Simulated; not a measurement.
Relaxation of C5H10 (15 atoms, charge 0, multiplicity 1), to a largest force component of 0.02 eV/Å in at most 40 steps.

Theory: RKS PBE-D4/STO-3G.

```xyz
15
Properties=species:S:1:pos:R:3
C -0.963 -1.712 0.430
C -0.013 -0.569 0.501
C 1.037 -0.439 -0.558
C 0.027 0.581 -0.492
C 0.227 1.958 -0.056
H -1.923 -1.371 0.954
H -0.584 -2.574 0.881
H -1.244 -1.882 -0.623
H 0.264 -0.331 1.572
H 2.061 -0.141 -0.192
H 1.066 -1.141 -1.351
H -0.771 0.551 -1.261
H -0.742 2.450 0.327
H 0.558 2.580 -0.861
H 0.978 1.988 0.758
```

Q: Where does it end, and by what steps?

A: The run converged. Limits of this set-up: minimal basis. After 6 steps the energy has fallen by 0.744 eV; H6 moved furthest, 0.09 Å.

```
step  energy less start (eV)  largest force component (eV/Å)  accepted
   0                  0.0000                           4.961       yes
   1                 -0.6936                           1.282       yes
   2                 -0.7376                           0.155       yes
   3                 -0.7433                           0.045       yes
   4                 -0.7435                           0.060       yes
   5                 -0.7426                           0.084        no
   6                 -0.7439                           0.010       yes
```

```xyz
15
Properties=species:S:1:pos:R:3
C -1.029 -1.718 0.434
C -0.002 -0.577 0.516
C 1.102 -0.441 -0.543
C -0.039 0.585 -0.493
C 0.226 2.029 -0.035
H -1.960 -1.447 0.970
H -0.626 -2.643 0.891
H -1.287 -1.936 -0.620
H 0.294 -0.303 1.544
H 2.100 -0.122 -0.207
H 1.111 -1.160 -1.377
H -0.793 0.492 -1.294
H -0.702 2.496 0.349
H 0.599 2.645 -0.876
H 0.984 2.049 0.771
```

Whether the end is a true minimum wasn't checked by a vibrational analysis.

Run time: 21 s on 1 thread of Arm Neoverse V1, with other jobs on the host, peak memory 0.097 GiB.
